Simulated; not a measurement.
The same path of ClH3Si + H3P (9 atoms, charge 0, multiplicity 1) was run twice with different band settings. Lost on the way: Si1–H2, P6–H9. Made: Si1–P6, H2–H9.

Computed with RKS BLYP-D4/6-31G* in the program.

Relaxed end points:

```xyz
9
Properties=species:S:1:pos:R:3
Si -0.287 0.355 -0.201
H -0.476 0.274 1.274
H 1.155 0.213 -0.549
H -0.820 1.648 -0.718
Cl -1.360 -1.205 -1.101
P 1.488 -3.095 1.432
H 0.197 -3.111 0.803
H 2.089 -2.400 0.326
H 1.207 -1.870 2.133
```

```xyz
9
Properties=species:S:1:pos:R:3
Si 0.304 -0.459 -0.649
H -0.328 -0.088 2.939
H 1.295 0.316 -1.454
H -0.405 0.453 0.295
Cl -1.135 -1.219 -1.986
P 1.415 -2.047 0.552
H 0.232 -2.767 0.928
H 1.677 -2.883 -0.586
H 0.137 -0.497 3.358
```

Common settings: movable images 7; climbing image yes; spring 5.0 eV/Å²; optimiser quadratic models (default); start path through a guess of the saddle point; force threshold 0.03 eV/Å; end points relaxed.

| run | iteration limit |
| --- | --- |
| 1 | 60 |
| 2 | 6 |

**Question.** What does each run give, and how far can it be trusted?

**Answer.** Run 1: converged after 23 iterations, highest image 2.681 eV above the first end. Neighbouring images differ by up to 2.3 eV, so the band resolves the path poorly. A vibrational analysis at the climbing image gives one clearly imaginary mode, 1332i cm⁻¹: a first-order saddle point.
Run 2: not converged after 6 iterations, highest image 2.787 eV above the first end. The band didn't meet its force threshold, so its energies are provisional: the largest band force was still 0.60 eV/Å, and over the last iterations the top moved between 2.79 and 3.02 eV.
The orbitals stay closed-shell, which can raise the energy where a bond breaks towards radicals; this wasn't checked here.

Cost: 5 timed runs behind this (1 unconverged or failed) lasted 7.8 s to 2.9 min of wall time each (median 35 s), on 2 threads of Arm Neoverse V2. Of these: BLYP-D4/6-31G* relaxation (2 runs, 9 atoms), 7.8 to 9.5 s each; BLYP-D4/6-31G* vibrational analysis, 35 s; BLYP-D4/6-31G* path search (9 atoms), 2.9 min. Launch command: `dft run input.yaml --threads 2 --pin off --max-ram 3072MiB --backend cpu --events-out ev --progress --plain --runs-dir out`. This isn't a like-for-like benchmark. The hosts were shared, so the times are rough. The program was a development build.
